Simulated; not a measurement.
## In (model structure, started from the lonsdaleite type, P6/mmm, No. 191, relaxed to flat honeycomb layers stacked directly atop each other, 2 atoms in the primitive cell that a and c describe): properties by level of theory

| level (code) | equilibrium lattice constant a (Å) | lattice parameter c (Å) |
|---|---|---|
| PBE | 5.121 | 3.120 |
| PBEsol | 4.990 | 3.046 |
| PBE-D3(BJ) | 5.032 | 3.079 |

The program's density-functional and Hartree–Fock values are scalar-relativistic unless marked +SOC, with PAW data made under PBE.

The computed numbers hold no vibrational or temperature effects.

A model structure was made by putting elements into a prototype or built by hand; it is no filed structure, need not be a known phase, and can be a saddle point held by its symmetry.

The program is a first-principles code.
